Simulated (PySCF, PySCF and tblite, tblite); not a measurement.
# C₄H₇P: a path driven as rotation about a bond, and NMR exchange, part 2 of 2

PySCF and tblite. Atoms count from 0. Earlier steps stand in the parts before.

## (11) Second level: PBE0/def2-TZVP + D3(BJ)

What the job is given:

```
{"job": {"smiles": "C=P/C=C\\C", "charge": 0, "mult": 1, "motion": "rotation", "what": "heavy double bond", "atoms": [1, 0], "drives": [{"terms": [["t", [2, 1, 0, 5], 0.5], ["t", [2, 1, 0, 6], 0.5]], "by": 180, "n": 12}], "study": "path", "level": {"kind": "nmr", "xc": "PBE0", "basis": "def2-TZVP", "wide": true}, "fields": [100, 400, 600], "first": 5, "seed": 674, "kind": "pathvar"}, "charge": 0, "multiplicity": 1}
C      2.630708    -0.770352     0.178551
P      0.996431    -1.093518     0.226702
C      0.334651     0.533438    -0.220030
C     -0.962001     0.817105    -0.324039
C     -2.078811    -0.138624    -0.094434
H      3.048236     0.193206    -0.067904
H      3.336960    -1.552020     0.402742
H      1.070250     1.307186    -0.408846
H     -1.264312     1.822532    -0.597665
H     -2.687302    -0.226028    -0.994737
H     -2.725320     0.227079     0.703521
H     -1.698291    -1.120690     0.176085
```

What it wrote:

```text
stationary points (kcal/mol above the start)
  n  kind          group   xTB      DFT    lowest mode
  0  minimum      Cs       0.00     0.00      57.2
  1  saddle       Cs      45.15    64.51   -2183.3
  2  minimum      Cs      -0.00     0.00      57.2

GFN2-xTB energies: T/K, barrier G, reaction G (kcal/mol), k forward, k back (1/s)
 150.00    42.76    -0.00   3.15e-50   3.13e-50
 200.00    42.73    -0.00   1.68e-34   1.67e-34
 250.00    42.70    -0.00   4.89e-25   4.87e-25
 298.15    42.67    -0.00    6.6e-19   6.57e-19
 350.00    42.63    -0.00   3.52e-14   3.51e-14
 400.00    42.59    -0.00   8.98e-11   8.95e-11
 500.00    42.51    -0.00   5.45e-06   5.44e-06

PBE0/pcSseg-1 + D3(BJ) energies: T/K, barrier G, reaction G (kcal/mol), k forward, k back (1/s)
 150.00    62.69    -0.00   2.91e-79    2.9e-79
 200.00    62.66    -0.00   2.82e-56   2.81e-56
 250.00    62.63    -0.00   1.86e-42   1.85e-42
 298.15    62.59    -0.00   1.63e-33   1.62e-33
 350.00    62.55    -0.00   1.27e-26   1.27e-26
 400.00    62.52    -0.00   1.16e-21   1.16e-21
 500.00    62.44    -0.00   1.06e-14   1.06e-14

PBE0/def2-TZVP + D3(BJ) energies: T/K, barrier G, reaction G (kcal/mol), k forward, k back (1/s)
 150.00    62.12    -0.00   1.94e-78   1.93e-78
 200.00    62.10    -0.00   1.17e-55   1.16e-55
 250.00    62.06    -0.00   5.79e-42   5.76e-42
 298.15    62.03    -0.00   4.23e-33   4.21e-33
 350.00    61.99    -0.00   2.86e-26   2.85e-26
 400.00    61.95    -0.00   2.37e-21   2.36e-21
 500.00    61.88    -0.00   1.88e-14   1.87e-14
```

Run time: 52 s. Hardware: 1 thread of Arm Neoverse V2, shared host; peak memory 0.81 GiB. This counts the runs that the step sums up.

Barriers by level (kcal/mol; entropies in cal/(mol K)). Zero-point and thermal terms come from xTB in every row. ΔG‡ leaves symmetry out; the rate counts equivalent paths (a factor of 2); effective ΔG‡, where given, is the barrier that would give that rate by Eyring's equation alone:

| level | ΔE‡ | with zero-point | ΔH‡ | ΔS‡ | ΔG‡ (298 K) | ΔE of reaction | k at 298 K (1/s) | effective ΔG‡ |
| --- | --- | --- | --- | --- | --- | --- | --- | --- |
| GFN2-xTB | 45.15 | 42.78 | 42.88 | 0.7 | 42.67 | 0.00 | 6.6e-19 | 42.26 |
| PBE0/pcSseg-1 + D3(BJ) | 65.08 | 62.71 | 62.80 | 0.7 | 62.59 | 0.00 | 1.6e-33 | 62.18 |
| PBE0/def2-TZVP + D3(BJ) | 64.51 | 62.15 | 62.24 | 0.7 | 62.03 | 0.00 | 4.2e-33 | 61.62 |

## (12) Shieldings, start: PBE0/pcSseg-1 in chloroform

What the job is given:

```
{"job": {"kind": "nmr", "xc": "PBE0", "basis": "pcSseg-1", "solvent": "chloroform", "pop": false}, "charge": 0, "multiplicity": 1}
C      2.630708    -0.770352     0.178551
P      0.996431    -1.093518     0.226702
C      0.334651     0.533438    -0.220030
C     -0.962001     0.817105    -0.324039
C     -2.078811    -0.138624    -0.094434
H      3.048236     0.193206    -0.067904
H      3.336960    -1.552020     0.402742
H      1.070250     1.307186    -0.408846
H     -1.264312     1.822532    -0.597665
H     -2.687302    -0.226028    -0.994737
H     -2.725320     0.227079     0.703521
H     -1.698291    -1.120690     0.176085
```

What it wrote:

```text
coarse grid: 10312 points
cycle   1  E = -497.5132194807  dE =  4.334e-01  |g| = 3.664e-01  |ddm| = 3.175e+00
cycle   2  E = -497.4966945191  dE =  1.652e-02  |g| = 4.360e-01  |ddm| = 6.573e-01
cycle   3  E = -497.5468907948  dE = -5.020e-02  |g| = 9.110e-02  |ddm| = 4.208e-01
cycle   4  E = -497.5492207770  dE = -2.330e-03  |g| = 2.479e-02  |ddm| = 1.099e-01
cycle   5  E = -497.5493846476  dE = -1.639e-04  |g| = 6.110e-03  |ddm| = 2.806e-02
cycle   6  E = -497.5493951746  dE = -1.053e-05  |g| = 1.500e-03  |ddm| = 9.356e-03
cycle   7  E = -497.5493956528  dE = -4.783e-07  |g| = 3.867e-04  |ddm| = 1.356e-03
final grid: 94368 points
cycle   8  E = -497.5803259325  dE = -2.369e-05  |g| = 7.759e-03  |ddm| = 2.650e-02
cycle   9  E = -497.5803133668  dE =  1.257e-05  |g| = 1.032e-02  |ddm| = 1.461e-02
cycle  10  E = -497.5803414722  dE = -2.811e-05  |g| = 1.682e-03  |ddm| = 9.448e-03
cycle  11  E = -497.5803423048  dE = -8.326e-07  |g| = 2.170e-04  |ddm| = 1.735e-03
cycle  12  E = -497.5803423155  dE = -1.076e-08  |g| = 9.254e-05  |ddm| = 2.741e-04
cycle  13  E = -497.5803423175  dE = -1.978e-09  |g| = 3.345e-05  |ddm| = 1.057e-04
cycle  14  E = -497.5803423178  dE = -2.663e-10  |g| = 9.266e-06  |ddm| = 3.516e-05
converged SCF energy = -497.5803423178

GIAO shielding tensors (ppm)
atom      isotropic    diamagn.    paramagn.     s11        s22        s33       span
  0 C        9.962     260.266    -250.304   -184.269     47.758    166.397    350.666
  1 P       31.672     968.390    -936.718   -394.366     10.256    479.126    873.493
  2 C       38.168     263.326    -225.158    -60.568     49.572    125.498    186.066
  3 C       33.333     255.413    -222.080    -83.441     24.694    158.747    242.188
  4 C      166.102     249.520     -83.418    148.943    166.587    182.777     33.833
  5 H       23.373      32.432      -9.059     15.628     24.713     29.778     14.150
  6 H       23.663      29.750      -6.087     17.136     25.217     28.636     11.500
  7 H       24.784      34.679      -9.895     22.842     23.771     27.739      4.897
  8 H       24.756      31.415      -6.659     22.839     23.851     27.577      4.738
  9 H       29.642      28.228       1.414     26.190     27.121     35.615      9.425
 10 H       29.642      28.403       1.239     26.188     27.124     35.615      9.427
 11 H       28.647      30.506      -1.859     23.858     29.299     32.785      8.927
```

Run time: 8.6 s. Hardware: 1 thread of Arm Neoverse V2, shared host; peak memory 0.69 GiB.

In short: HOMO -6.83 eV, LUMO -1.71 eV; dipole 1.57 D.

## (13) Single-point energy, saddle of leg 1: PBE0/pcSseg-1 in chloroform

What the job is given:

```
{"job": {"kind": "sp", "xc": "PBE0", "basis": "pcSseg-1", "solvent": "chloroform", "pop": false}, "charge": 0, "multiplicity": 1}
C      2.721162    -0.621136     0.291298
P      1.002055    -0.926434     0.438286
C      0.299731     0.561624    -0.266827
C     -1.017965     0.797580    -0.377135
C     -2.090077    -0.129085     0.063849
H      3.269373    -0.429633     1.202542
H      3.267336    -1.206321    -0.434533
H      1.012538     1.298303    -0.617225
H     -1.350717     1.729901    -0.819053
H     -2.726247    -0.397584    -0.780346
H     -2.724295     0.355572     0.807050
H     -1.662893    -1.032787     0.492094
```

What it wrote:

```text
coarse grid: 10312 points
cycle   1  E = -497.3328586551  dE =  5.317e-01  |g| = 5.881e-01  |ddm| = 3.273e+00
cycle   2  E = -496.8946983090  dE =  4.382e-01  |g| = 1.223e+00  |ddm| = 2.327e+00
cycle   3  E = -497.3900007953  dE = -4.953e-01  |g| = 3.361e-01  |ddm| = 2.339e+00
cycle   4  E = -497.2979499385  dE =  9.205e-02  |g| = 5.915e-01  |ddm| = 2.232e+00
cycle   5  E = -497.4425015633  dE = -1.446e-01  |g| = 7.196e-02  |ddm| = 1.664e+00
cycle   6  E = -497.4447862604  dE = -2.285e-03  |g| = 7.106e-02  |ddm| = 3.583e-01
cycle   7  E = -497.4454187076  dE = -6.324e-04  |g| = 5.720e-02  |ddm| = 4.339e-02
cycle   8  E = -497.4454573851  dE = -3.868e-05  |g| = 5.574e-02  |ddm| = 1.746e-02
cycle   9  E = -497.4455846331  dE = -1.272e-04  |g| = 5.204e-02  |ddm| = 1.082e-02
cycle  10  E = -497.4461216562  dE = -5.370e-04  |g| = 3.096e-02  |ddm| = 3.955e-02
cycle  11  E = -497.4463973784  dE = -2.757e-04  |g| = 7.900e-03  |ddm| = 3.264e-02
cycle  12  E = -497.4464162953  dE = -1.892e-05  |g| = 8.163e-04  |ddm| = 1.106e-02
cycle  13  E = -497.4464165142  dE = -2.190e-07  |g| = 4.566e-04  |ddm| = 1.399e-03
final grid: 94368 points
cycle  14  E = -497.4774997384  dE = -1.771e-05  |g| = 7.905e-03  |ddm| = 2.243e-02
cycle  15  E = -497.4774494158  dE =  5.032e-05  |g| = 1.521e-02  |ddm| = 2.688e-02
cycle  16  E = -497.4775080195  dE = -5.860e-05  |g| = 5.483e-03  |ddm| = 2.482e-02
cycle  17  E = -497.4775176665  dE = -9.647e-06  |g| = 7.759e-04  |ddm| = 8.147e-03
cycle  18  E = -497.4775178022  dE = -1.357e-07  |g| = 3.575e-04  |ddm| = 7.125e-04
cycle  19  E = -497.4775178286  dE = -2.642e-08  |g| = 2.110e-04  |ddm| = 3.458e-04
cycle  20  E = -497.4775178376  dE = -8.973e-09  |g| = 1.218e-04  |ddm| = 1.694e-04
cycle  21  E = -497.4775178419  dE = -4.270e-09  |g| = 4.412e-05  |ddm| = 1.678e-04
cycle  22  E = -497.4775178425  dE = -6.396e-10  |g| = 7.999e-06  |ddm| = 8.877e-05
converged SCF energy = -497.4775178425
```

It took 6 s on 1 thread of Arm Neoverse V2, shared host; peak memory 0.57 GiB.

In short: HOMO -5.01 eV, LUMO -3.58 eV; dipole 2.15 D.

## (14) Second level: PBE0/pcSseg-1 + D3(BJ), IEF-PCM chloroform

What the job is given:

```
{"job": {"smiles": "C=P/C=C\\C", "charge": 0, "mult": 1, "motion": "rotation", "what": "heavy double bond", "atoms": [1, 0], "drives": [{"terms": [["t", [2, 1, 0, 5], 0.5], ["t", [2, 1, 0, 6], 0.5]], "by": 180, "n": 12}], "study": "path", "level": {"kind": "nmr", "xc": "PBE0", "basis": "pcSseg-1", "wide": true, "solvent": "chloroform"}, "fields": [100, 400, 600], "first": 5, "seed": 674, "kind": "pathvar"}, "charge": 0, "multiplicity": 1}
C      2.630708    -0.770352     0.178551
P      0.996431    -1.093518     0.226702
C      0.334651     0.533438    -0.220030
C     -0.962001     0.817105    -0.324039
C     -2.078811    -0.138624    -0.094434
H      3.048236     0.193206    -0.067904
H      3.336960    -1.552020     0.402742
H      1.070250     1.307186    -0.408846
H     -1.264312     1.822532    -0.597665
H     -2.687302    -0.226028    -0.994737
H     -2.725320     0.227079     0.703521
H     -1.698291    -1.120690     0.176085
```

What it wrote:

```text
stationary points (kcal/mol above the start)
  n  kind          group   xTB      DFT    lowest mode
  0  minimum      Cs       0.00     0.00      57.2
  1  saddle       Cs      45.15    64.58   -2183.3
  2  minimum      Cs      -0.00     0.00      57.2

GFN2-xTB energies: T/K, barrier G, reaction G (kcal/mol), k forward, k back (1/s)
 150.00    42.76    -0.00   3.15e-50   3.13e-50
 200.00    42.73    -0.00   1.68e-34   1.67e-34
 250.00    42.70    -0.00   4.89e-25   4.87e-25
 298.15    42.67    -0.00    6.6e-19   6.57e-19
 350.00    42.63    -0.00   3.52e-14   3.51e-14
 400.00    42.59    -0.00   8.98e-11   8.95e-11
 500.00    42.51    -0.00   5.45e-06   5.44e-06

PBE0/pcSseg-1 + D3(BJ) energies: T/K, barrier G, reaction G (kcal/mol), k forward, k back (1/s)
 150.00    62.69    -0.00   2.91e-79    2.9e-79
 200.00    62.66    -0.00   2.82e-56   2.81e-56
 250.00    62.63    -0.00   1.86e-42   1.85e-42
 298.15    62.59    -0.00   1.63e-33   1.62e-33
 350.00    62.55    -0.00   1.27e-26   1.27e-26
 400.00    62.52    -0.00   1.16e-21   1.16e-21
 500.00    62.44    -0.00   1.06e-14   1.06e-14

PBE0/pcSseg-1 + D3(BJ), IEF-PCM chloroform energies: T/K, barrier G, reaction G (kcal/mol), k forward, k back (1/s)
 150.00    62.19    -0.00   1.53e-78   1.52e-78
 200.00    62.17    -0.00   9.79e-56   9.74e-56
 250.00    62.13    -0.00   5.03e-42   5.01e-42
 298.15    62.10    -0.00   3.76e-33   3.74e-33
 350.00    62.06    -0.00   2.59e-26   2.58e-26
 400.00    62.02    -0.00   2.17e-21   2.16e-21
 500.00    61.95    -0.00   1.75e-14   1.74e-14
```

Wall time 66 s (1 thread of Arm Neoverse V2, shared host); peak memory 0.81 GiB. This counts the runs that the step sums up.

Barriers by level (kcal/mol; entropies in cal/(mol K)). Zero-point and thermal terms come from xTB in every row. ΔG‡ leaves symmetry out; the rate counts equivalent paths (a factor of 2); effective ΔG‡, where given, is the barrier that would give that rate by Eyring's equation alone:

| level | ΔE‡ | with zero-point | ΔH‡ | ΔS‡ | ΔG‡ (298 K) | ΔE of reaction | k at 298 K (1/s) | effective ΔG‡ |
| --- | --- | --- | --- | --- | --- | --- | --- | --- |
| GFN2-xTB | 45.15 | 42.78 | 42.88 | 0.7 | 42.67 | 0.00 | 6.6e-19 | 42.26 |
| PBE0/pcSseg-1 + D3(BJ) | 65.08 | 62.71 | 62.80 | 0.7 | 62.59 | 0.00 | 1.6e-33 | 62.18 |
| PBE0/pcSseg-1 + D3(BJ), IEF-PCM chloroform | 64.58 | 62.22 | 62.31 | 0.7 | 62.10 | 0.00 | 3.8e-33 | 61.69 |

## (15) Summary of results

The summary covers parts 1 to 2.

| quantity | value |
| --- | --- |
| barrier (PBE0/pcSseg-1 + D3(BJ)) | ΔE‡ 65.1, ΔG‡(298 K) 62.6 kcal/mol |
| barrier (GFN2-xTB) | ΔE‡ 45.1 kcal/mol |
| rate at 298 K | 1.6e-33 s⁻¹ |
| end of the path | the start, renumbered or mirrored |

What this shows: The barrier is 65.1 kcal/mol at the DFT level (xTB: 45.1); with thermal terms and the count of paths the DFT value gives a rate of 1.6e-33 s⁻¹ at 298 K. An error of 1.4 kcal/mol changes that rate tenfold. A twisted double bond can be a diradical, which a closed-shell calculation places too high. PBE0/def2-TZVP + D3(BJ) moves the barrier from 65.1 to 64.5 kcal/mol. PBE0/pcSseg-1 + D3(BJ), IEF-PCM chloroform moves the barrier from 65.1 to 64.6 kcal/mol.
